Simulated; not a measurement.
Several starts with the same atoms were relaxed. CH3O, drawn as [CH2]O. Multiplicity 2 throughout.

Start A:

```xyz
5

C     -0.3984     0.0724     0.2517
O      0.8223    -0.5216     0.1070
H     -1.2296    -0.5872     0.1140
H     -0.5017     1.1346     0.1336
H      1.3075    -0.0983    -0.6064
```
Charge 0, spin multiplicity 2.

Level of theory: frozen-core CCSD(T)/def2-TZVP, unrestricted.

```
                                     start                                                                                              first stationary point  final structure  point group; torsions H3-C1-O2-H5 (°)  ΔE (kcal/mol)
-  ---------------------------------------  ------------------------------------------------------------------------------------------------------------------  ---------------  -------------------------------------  -------------
A      torsions set: H3-C1-O2-H5 = 120 deg                                                                                                             minimum       same bonds                                C1; 175            0.0
B       torsions set: H3-C1-O2-H5 = 60 deg                                                                                                             minimum       same bonds                                 C1; 25            0.0
C        torsions set: H3-C1-O2-H5 = 0 deg                                                                                                             minimum       same bonds                                C1; -25            0.0
D  reference geometry (rough xTB geometry)                                                                                                             minimum       same bonds                                C1; 175            0.0
E      torsions set: H3-C1-O2-H5 = 180 deg                                                                                                             minimum       same bonds                                C1; 175            0.0
F      torsions set: H3-C1-O2-H5 = -60 deg                                                                                                             minimum       same bonds                                C1; -25            0.0
G    flat 2D drawing taken as the geometry  first-order saddle (Cs; mode on H; against the end: another conformation, H–C–O–H torsions 0/180° against 25/175°)       same bonds                                C1; 175            0.0
H       torsions set: H3-C1-O2-H5 = 90 deg                                                                                                             minimum       same bonds                               C1; -175            0.0
```

A symmetric start tends to keep its symmetry and may stop on a saddle point; such points were followed down their imaginary modes. ΔE is the electronic energy of the final structure above the lowest one found. Bonds are judged by distance (1.2 times the sum of covalent radii, 1.32 for bridging hydrogen, 1.5 where pieces are held stiffly; atoms across a flat four-ring of two O, N, S or halogen bridges, and doubly bridged s-block atoms, are not joined). A few starts can't show that the lowest structure is among them.
